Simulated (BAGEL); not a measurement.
# C4H9Cl (2-chlorobutane) at RI-MP2/cc-pVDZ (density fitting with cc-pvqz-jkfit)

Aim: the energy change on altering one bond length of C4H9Cl (2-chlorobutane) at RI-MP2/cc-pVDZ (density fitting with cc-pvqz-jkfit), from 2 runs. 

The calculation is run with BAGEL 1.2.2.

3 further runs of the same task are left out: 2 that didn't finish, 1 set aside as unsound or not needed.

## (1) The molecule

C4H9Cl: 14 atoms, total charge 0, spin state singlet. SMILES: `CCC(C)Cl`. The shape is that of a PBE0-D4/def2-TZVP optimisation. This is one conformer, not always the lowest.

Bond lengths: C1–C2 1.516 Å, C2–C3 1.515 Å, C3–C4 1.510 Å, C3–Cl5 1.805 Å, C1–H6 1.092 Å, C1–H7 1.091 Å, C1–H8 1.094 Å, C2–H9 1.097 Å, C2–H10 1.095 Å, C3–H11 1.093 Å, C4–H12 1.094 Å, C4–H13 1.092 Å, C4–H14 1.090 Å. Some angles: C1–C2–C3 114.5°, C2–C3–C4 113.1°, C2–C3–Cl5 110.0°, C4–C3–Cl5 108.9°, C1–C2–H9 109.7°, C1–C2–H10 110.5°, C3–C2–H9 106.6°, C3–C2–H10 108.6°, C2–C1–H6 110.9°, C2–C1–H7 111.1°.

## (2) The energy at RI-MP2/cc-pVDZ (density fitting with cc-pvqz-jkfit)

The input, job.json:

```json
{ "bagel" : [

{
  "title" : "molecule",
  "basis" : "cc-pvdz.json",
  "df_basis" : "cc-pvqz-jkfit",
  "angstrom" : true,
  "geometry" : [
    { "atom" : "C", "xyz" : [   -0.898350,    1.693310,    0.352980 ] },
    { "atom" : "C", "xyz" : [    0.152250,    0.603810,    0.447270 ] },
    { "atom" : "C", "xyz" : [   -0.121750,   -0.611390,   -0.415580 ] },
    { "atom" : "C", "xyz" : [    0.878330,   -1.723800,   -0.207410 ] },
    { "atom" : "Cl", "xyz" : [   -0.120760,   -0.144680,   -2.159400 ] },
    { "atom" : "H", "xyz" : [   -0.659980,    2.522130,    1.022450 ] },
    { "atom" : "H", "xyz" : [   -0.965140,    2.086800,   -0.662610 ] },
    { "atom" : "H", "xyz" : [   -1.885540,    1.313510,    0.630810 ] },
    { "atom" : "H", "xyz" : [    0.222130,    0.245090,    1.481460 ] },
    { "atom" : "H", "xyz" : [    1.139670,    0.999590,    0.188160 ] },
    { "atom" : "H", "xyz" : [   -1.136720,   -0.973550,   -0.235740 ] },
    { "atom" : "H", "xyz" : [    0.845260,   -2.056610,    0.834090 ] },
    { "atom" : "H", "xyz" : [    1.890510,   -1.377260,   -0.426300 ] },
    { "atom" : "H", "xyz" : [    0.660080,   -2.576950,   -0.850190 ] }
  ]
},
{
  "title" : "hf"
},
{
  "title" : "mp2",
  "ncore" : 9
}

]}
```

The basis set cc-pVDZ is read from a file made from the Basis Set Exchange's data (not shown).

Launch:

```console
$ BAGEL_NUM_THREADS=1 BAGEL job.json > job.out
```

Log:

```text
* using 1 threads per process

  ===============================================================
  ===============================================================

  *** Geometry ***

  { "atom" : "C", "xyz" : [     -1.697635,      3.199892,      0.667036 ] },
  { "atom" : "C", "xyz" : [      0.287711,      1.141036,      0.845218 ] },
  { "atom" : "C", "xyz" : [     -0.230074,     -1.155360,     -0.785332 ] },
  { "atom" : "C", "xyz" : [      1.659803,     -3.257510,     -0.391948 ] },
  { "atom" : "Cl", "xyz" : [     -0.228203,     -0.273406,     -4.080675 ] },
  { "atom" : "H", "xyz" : [     -1.247181,      4.766135,      1.932150 ] },
  { "atom" : "H", "xyz" : [     -1.823850,      3.943480,     -1.252151 ] },
  { "atom" : "H", "xyz" : [     -3.563154,      2.482174,      1.192058 ] },
  { "atom" : "H", "xyz" : [      0.419765,      0.463153,      2.799554 ] },
  { "atom" : "H", "xyz" : [      2.153664,      1.888951,      0.355571 ] },
  { "atom" : "H", "xyz" : [     -2.148089,     -1.839743,     -0.445484 ] },
  { "atom" : "H", "xyz" : [      1.597310,     -3.886430,      1.576202 ] },
  { "atom" : "H", "xyz" : [      3.572546,     -2.602644,     -0.805590 ] },
  { "atom" : "H", "xyz" : [      1.247370,     -4.869730,     -1.606626 ] },

  Number of auxiliary basis functions:     1031

  Since a DF basis is specified, we compute 2- and 3-index integrals:
    o Being stored without compression. Storage requirement is 0.117 GB

  Number of basis functions:      119
  Number of electrons      :       50

    * METHOD: MOLECULE                             1.45

  *** RHF ***

  === Nuclear Repulsion ===
   234.9782318530

      * DIIS with orbital gradients will be used.

  === RHF iteration (cc-pvdz.json) ===
      0       -616.05826877          0.01143795           0.40
      1       -616.21591045          0.00428112           0.39
      2       -616.23449135          0.00126873           0.39
      3       -616.23637457          0.00018865           0.39
      4       -616.23642104          0.00006105           0.39
      5       -616.23642606          0.00001468           0.40
      6       -616.23642649          0.00000640           0.40
      7       -616.23642656          0.00000147           0.40
      8       -616.23642656          0.00000049           0.40
      9       -616.23642656          0.00000015           0.40
     10       -616.23642656          0.00000006           0.39
     11       -616.23642656          0.00000002           0.38
     12       -616.23642656          0.00000000           0.39
    * SCF iteration converged.

    * Permanent dipole moment:
           (   -0.046387,     0.193059,    -0.899702) a.u.

    * METHOD: HF                                   5.81

  *** RHF ***

  === Nuclear Repulsion ===
   234.9782318530

      * DIIS with orbital gradients will be used.

  === RHF iteration (cc-pvdz.json) ===
      0       -616.23642656          0.00000000           0.39
    * SCF iteration converged.

    * Permanent dipole moment:
           (   -0.046387,     0.193059,    -0.899702) a.u.

  === DF-MP2 calculation ===

    * freezing 9 orbitals
    * 3-index integral transformation done
    * assembly done

      MP2 correlation energy:   -0.7173134563      0.30

      MP2 total energy:       -616.9537400203

    * METHOD: MP2                                  1.11

  ===============================================================
```

Wall time 8.7 s (1 thread of Arm Neoverse V2, shared host); peak memory 0.33 GiB.

## (3) The distorted shape at the same level

The input, input.json:

```json
{ "bagel": [

{
  "title": "molecule",
  "basis": "cc-pvdz.json",
  "df_basis": "cc-pvqz-jkfit",
  "angstrom": true,
  "geometry": [
    { "atom": "C", "xyz": [   -0.898647,    1.553285,    0.876171 ] },
    { "atom": "C", "xyz": [    0.151953,    0.463785,    0.970461 ] },
    { "atom": "C", "xyz": [   -0.122047,   -0.751415,    0.107611 ] },
    { "atom": "C", "xyz": [    0.878033,   -1.863825,    0.315781 ] },
    { "atom": "Cl", "xyz": [   -0.120760,   -0.144680,   -2.159400 ] },
    { "atom": "H", "xyz": [   -0.660277,    2.382105,    1.545641 ] },
    { "atom": "H", "xyz": [   -0.965437,    1.946775,   -0.139419 ] },
    { "atom": "H", "xyz": [   -1.885837,    1.173485,    1.154001 ] },
    { "atom": "H", "xyz": [    0.221833,    0.105065,    2.004651 ] },
    { "atom": "H", "xyz": [    1.139373,    0.859565,    0.711351 ] },
    { "atom": "H", "xyz": [   -1.137017,   -1.113575,    0.287451 ] },
    { "atom": "H", "xyz": [    0.844963,   -2.196635,    1.357281 ] },
    { "atom": "H", "xyz": [    1.890213,   -1.517285,    0.096891 ] },
    { "atom": "H", "xyz": [    0.659783,   -2.716975,   -0.326999 ] }
  ]
},
{ "title": "hf" },
{ "title": "mp2", "ncore": 9 }

]}
```

The basis set cc-pVDZ is read from a file made from the Basis Set Exchange's data (not shown).

Launch:

```console
$ BAGEL_NUM_THREADS=1 BAGEL input.json > input.out
```

Log:

```text
* using 1 threads per process

  ===============================================================
  ===============================================================

  *** Geometry ***

  { "atom" : "C", "xyz" : [     -1.698197,      2.935283,      1.655723 ] },
  { "atom" : "C", "xyz" : [      0.287150,      0.876427,      1.833906 ] },
  { "atom" : "C", "xyz" : [     -0.230635,     -1.419969,      0.203355 ] },
  { "atom" : "C", "xyz" : [      1.659242,     -3.522119,      0.596740 ] },
  { "atom" : "Cl", "xyz" : [     -0.228203,     -0.273406,     -4.080675 ] },
  { "atom" : "H", "xyz" : [     -1.247743,      4.501526,      2.920838 ] },
  { "atom" : "H", "xyz" : [     -1.824412,      3.678872,     -0.263464 ] },
  { "atom" : "H", "xyz" : [     -3.563715,      2.217565,      2.180746 ] },
  { "atom" : "H", "xyz" : [      0.419204,      0.198544,      3.788241 ] },
  { "atom" : "H", "xyz" : [      2.153103,      1.624342,      1.344259 ] },
  { "atom" : "H", "xyz" : [     -2.148651,     -2.104352,      0.543204 ] },
  { "atom" : "H", "xyz" : [      1.596749,     -4.151039,      2.564889 ] },
  { "atom" : "H", "xyz" : [      3.571985,     -2.867253,      0.183097 ] },
  { "atom" : "H", "xyz" : [      1.246809,     -5.134339,     -0.617939 ] },

  Number of auxiliary basis functions:     1031

  Since a DF basis is specified, we compute 2- and 3-index integrals:
    o Being stored without compression. Storage requirement is 0.117 GB

  Number of basis functions:      119
  Number of electrons      :       50

    * METHOD: MOLECULE                             1.42

  *** RHF ***

  === Nuclear Repulsion ===
   217.5109180277

      * DIIS with orbital gradients will be used.

  === RHF iteration (cc-pvdz.json) ===
      0       -615.99378730          0.01114087           0.38
      1       -616.16610330          0.00435864           0.37
      2       -616.18847671          0.00141524           0.38
      3       -616.19109307          0.00046697           0.39
      4       -616.19130061          0.00007757           0.39
      5       -616.19131449          0.00002713           0.40
      6       -616.19131611          0.00000990           0.39
      7       -616.19131636          0.00000287           0.39
      8       -616.19131640          0.00000102           0.38
      9       -616.19131640          0.00000031           0.37
     10       -616.19131640          0.00000010           0.38
     11       -616.19131640          0.00000004           0.38
     12       -616.19131640          0.00000002           0.40
     13       -616.19131640          0.00000001           0.39
    * SCF iteration converged.

    * Permanent dipole moment:
           (   -0.134780,     0.441085,    -2.001512) a.u.

    * METHOD: HF                                   6.04

  *** RHF ***

  === Nuclear Repulsion ===
   217.5109180277

      * DIIS with orbital gradients will be used.

  === RHF iteration (cc-pvdz.json) ===
      0       -616.19131640          0.00000000           0.39
    * SCF iteration converged.

    * Permanent dipole moment:
           (   -0.134780,     0.441085,    -2.001512) a.u.

  === DF-MP2 calculation ===

    * freezing 9 orbitals
    * 3-index integral transformation done
    * assembly done

      MP2 correlation energy:   -0.7124429522      0.31

      MP2 total energy:       -616.9037593564

    * METHOD: MP2                                  1.13

  ===============================================================
```

It took 9 s on 1 thread of Arm Neoverse V2, shared host; peak memory 0.33 GiB.

## (4) What came out

At RI-MP2/cc-pVDZ (density fitting with cc-pvqz-jkfit), 9 core orbitals frozen:

| quantity | value |
| --- | --- |
| first shape: total energy | -616.95374 Eh |
| first shape: correlation energy (9 core orbitals frozen) | -717.3 mEh |
| distorted shape: total energy | -616.90376 Eh |
| distorted shape: correlation energy (9 core orbitals frozen) | -712.4 mEh |
| energy change with the C3–Cl5 bond stretched from 1.805 to 2.347 Å | 1.360 eV |

With the C3–Cl5 bond stretched from 1.805 to 2.347 Å the energy rises by 1.36 eV (31 kcal/mol). The first shape isn't relaxed at this level, so the change isn't measured from a minimum.
